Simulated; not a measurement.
# Molecular dynamics of CHF

The input (input.yaml):

```yaml
crystal:
  periodic: [false, false, false]
  atoms:
    - { symbol: C, position_ang: [-0.128476, -0.479834, -0.118704] }
    - { symbol: F, position_ang: [0.890343, 0.052494, 0.493155] }
    - { symbol: H, position_ang: [-0.761857, 0.42734, -0.37445] }
basis:
  gaussian: { orbitals: def2-SVP }
hamiltonian:
  xc: b3lyp
md:
  timestep: 4.0
  n_steps: 120
  ensemble: nvt_langevin
  temperature: 300.0
  initial_velocities: maxwell_boltzmann
  seed: 207966
  friction: 0.01
scf:
  lower_state_search: "off"
```

Command:

```bash
$ dft run input.yaml --threads 1 --pin off --max-ram 2048MiB --backend cpu --events-out ev --progress --plain --runs-dir out
```

It starts from a relaxed structure.

Output, in part (one step line in 3, the closing report, with atoms numbered from 0):

```
md step     0: t =     0.00 fs  T =   200.0 K  F+E_penalty+E_count = -3763.23918829 eV  E_kin = 0.077556 eV  (12 SCF iters)
md step     3: t =    12.00 fs  T =   315.7 K  F+E_penalty+E_count = -3763.21164749 eV  E_kin = 0.122404 eV  (19 SCF iters)
md step     6: t =    24.00 fs  T =   238.6 K  F+E_penalty+E_count = -3763.11830445 eV  E_kin = 0.092537 eV  (19 SCF iters)
md step     9: t =    36.00 fs  T = 13875.9 K  F+E_penalty+E_count = -3761.07276937 eV  E_kin = 5.380813 eV  (24 SCF iters)
md step    12: t =    48.00 fs  T = 51782.1 K  F+E_penalty+E_count = -3757.60232038 eV  E_kin = 20.080055 eV  (27 SCF iters)
md step    15: t =    60.00 fs  T = 41277.8 K  F+E_penalty+E_count = -3757.51672468 eV  E_kin = 16.006692 eV  (27 SCF iters)
md step    18: t =    72.00 fs  T = 33970.2 K  F+E_penalty+E_count = -3757.47233647 eV  E_kin = 13.172960 eV  (20 SCF iters)
md step    21: t =    84.00 fs  T = 26983.0 K  F+E_penalty+E_count = -3757.47514862 eV  E_kin = 10.463462 eV  (20 SCF iters)
md step    24: t =    96.00 fs  T = 21343.9 K  F+E_penalty+E_count = -3757.45204188 eV  E_kin = 8.276743 eV  (21 SCF iters)
md step    27: t =   108.00 fs  T = 15903.5 K  F+E_penalty+E_count = -3757.45554881 eV  E_kin = 6.167046 eV  (20 SCF iters)
md step    30: t =   120.00 fs  T = 13719.6 K  F+E_penalty+E_count = -3757.44292363 eV  E_kin = 5.320202 eV  (21 SCF iters)
md step    33: t =   132.00 fs  T = 11651.4 K  F+E_penalty+E_count = -3757.45155864 eV  E_kin = 4.518170 eV  (20 SCF iters)
md step    36: t =   144.00 fs  T =  9150.3 K  F+E_penalty+E_count = -3757.44717023 eV  E_kin = 3.548295 eV  (21 SCF iters)
md step    39: t =   156.00 fs  T =  7254.8 K  F+E_penalty+E_count = -3757.44810943 eV  E_kin = 2.813255 eV  (21 SCF iters)
md step    42: t =   168.00 fs  T =  6117.0 K  F+E_penalty+E_count = -3757.44625618 eV  E_kin = 2.372064 eV  (21 SCF iters)
md step    45: t =   180.00 fs  T =  4704.4 K  F+E_penalty+E_count = -3757.44453888 eV  E_kin = 1.824284 eV  (21 SCF iters)
md step    48: t =   192.00 fs  T =  4376.4 K  F+E_penalty+E_count = -3757.44327851 eV  E_kin = 1.697092 eV  (21 SCF iters)
md step    51: t =   204.00 fs  T =  3853.6 K  F+E_penalty+E_count = -3757.43607101 eV  E_kin = 1.494357 eV  (21 SCF iters)
md step    54: t =   216.00 fs  T =  2743.3 K  F+E_penalty+E_count = -3757.43959146 eV  E_kin = 1.063795 eV  (21 SCF iters)
md step    57: t =   228.00 fs  T =  2175.6 K  F+E_penalty+E_count = -3757.43506336 eV  E_kin = 0.843636 eV  (21 SCF iters)
md step    60: t =   240.00 fs  T =  1677.5 K  F+E_penalty+E_count = -3757.43824537 eV  E_kin = 0.650509 eV  (21 SCF iters)
md step    63: t =   252.00 fs  T =  1060.5 K  F+E_penalty+E_count = -3757.43091146 eV  E_kin = 0.411230 eV  (21 SCF iters)
md step    66: t =   264.00 fs  T =   897.2 K  F+E_penalty+E_count = -3757.43308442 eV  E_kin = 0.347927 eV  (21 SCF iters)
md step    69: t =   276.00 fs  T =   534.5 K  F+E_penalty+E_count = -3757.41370759 eV  E_kin = 0.207265 eV  (21 SCF iters)
md step    72: t =   288.00 fs  T =   484.3 K  F+E_penalty+E_count = -3757.42467433 eV  E_kin = 0.187815 eV  (21 SCF iters)
md step    75: t =   300.00 fs  T =   333.4 K  F+E_penalty+E_count = -3757.42310186 eV  E_kin = 0.129284 eV  (21 SCF iters)
md step    78: t =   312.00 fs  T =   193.1 K  F+E_penalty+E_count = -3757.43603562 eV  E_kin = 0.074872 eV  (22 SCF iters)
md step    81: t =   324.00 fs  T =   226.5 K  F+E_penalty+E_count = -3757.43952027 eV  E_kin = 0.087821 eV  (22 SCF iters)
md step    84: t =   336.00 fs  T =   226.8 K  F+E_penalty+E_count = -3757.43657069 eV  E_kin = 0.087962 eV  (21 SCF iters)
md step    87: t =   348.00 fs  T =   306.2 K  F+E_penalty+E_count = -3757.43635542 eV  E_kin = 0.118735 eV  (21 SCF iters)
md step    90: t =   360.00 fs  T =   366.2 K  F+E_penalty+E_count = -3757.41759206 eV  E_kin = 0.142007 eV  (21 SCF iters)
md step    93: t =   372.00 fs  T =   385.7 K  F+E_penalty+E_count = -3757.42399346 eV  E_kin = 0.149580 eV  (21 SCF iters)
md step    96: t =   384.00 fs  T =   296.1 K  F+E_penalty+E_count = -3757.42425514 eV  E_kin = 0.114808 eV  (22 SCF iters)
md step    99: t =   396.00 fs  T =   211.1 K  F+E_penalty+E_count = -3757.42583219 eV  E_kin = 0.081843 eV  (22 SCF iters)
md step   102: t =   408.00 fs  T =   317.9 K  F+E_penalty+E_count = -3757.42691534 eV  E_kin = 0.123263 eV  (21 SCF iters)
md step   105: t =   420.00 fs  T =   529.8 K  F+E_penalty+E_count = -3757.42951085 eV  E_kin = 0.205451 eV  (21 SCF iters)
md step   108: t =   432.00 fs  T =   487.8 K  F+E_penalty+E_count = -3757.43321162 eV  E_kin = 0.189159 eV  (21 SCF iters)
md step   111: t =   444.00 fs  T =   448.0 K  F+E_penalty+E_count = -3757.43828650 eV  E_kin = 0.173744 eV  (21 SCF iters)
md step   114: t =   456.00 fs  T =   414.4 K  F+E_penalty+E_count = -3757.43584446 eV  E_kin = 0.160714 eV  (21 SCF iters)
md step   117: t =   468.00 fs  T =   404.2 K  F+E_penalty+E_count = -3757.43863767 eV  E_kin = 0.156736 eV  (21 SCF iters)
md step   120: t =   480.00 fs  T =   392.0 K  F+E_penalty+E_count = -3757.43873731 eV  E_kin = 0.152021 eV  (20 SCF iters)
Total energy: -3757.43898024 eV, -138.0833356403 hartree
Atom 0 at     2.747804    -0.275712    -0.690884 Å, force     0.004559    -0.010554     0.011848 eV/Å
Atom 1 at     3.101670    -1.085067     0.192564 Å, force    -0.004732     0.010801    -0.011734 eV/Å
Atom 2 at   -36.063246    55.275329    25.114658 Å, force     0.000173    -0.000247    -0.000114 eV/Å
Dipole moment:     5.607405    -8.085793    -3.507479 e Å
```

All steps were run. The temperature shot up to 62000 K, far beyond the bath's, so the integration failed: the time step of 4 fs is too long for the fastest motions that this run met, and the later frames carry no physical meaning.

Parted: C1–H3 1.14 → 72.51 Å. It ends as CF + H. Pairs count as bonded within 1.25 times the sum of covalent radii (0.12 Å more for H–H).

Last frame:

```xyz
3
Properties=species:S:1:pos:R:3
C 2.748 -0.276 -0.691
F 3.102 -1.085 0.193
H -36.063 55.275 25.115
```

The run took 30 s on 1 CPU thread of a shared host.
